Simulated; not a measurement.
System: antiferromagnetic (type II) rock-salt NiO. Method: RPBE (PAW).

Settings: plane-wave cutoff 520 eV, 14×14×14 k mesh, Fermi–Dirac smearing 0.01 eV, spin-polarised with opposed moments, scalar-relativistic PAW data made under PBE.

Cell (measured lattice):

```
CELL_PARAMETERS angstrom
      4.17000     2.08500     2.08500
      2.08500     4.17000     2.08500
      2.08500     2.08500     4.17000
ATOMIC_POSITIONS crystal
  Ni 0.00000 0.00000 0.00000
  Ni 0.50000 0.50000 0.50000
  O  0.25000 0.25000 0.25000
  O  0.75000 0.75000 0.75000
```
Starting moments (μB, in the order of the record's atoms Ni Ni O O): 2.0 -2.0 0.0 0.0.

Question: Estimate the band gap, smallest direct gap on the k points sampled, direct gap at Γ and magnetic moment (largest site, within a sphere) that the calculation returns.

Answer: 
- band gap = 1.03 eV (indirect)
- smallest direct gap on the k points sampled = 1.23 eV
- direct gap at Γ = 2.47 eV
- magnetic moment (largest site, within a sphere) = 1.39 μB

Note: cell and atoms aren't relaxed at this level (pressure 9.8 GPa); without U or exact exchange, gaps and moments of open d shells tend to come out too small.

Moments are spin moments.

Static lattice: no zero-point or thermal effects.

Computing time: around 26 core-seconds (rough).
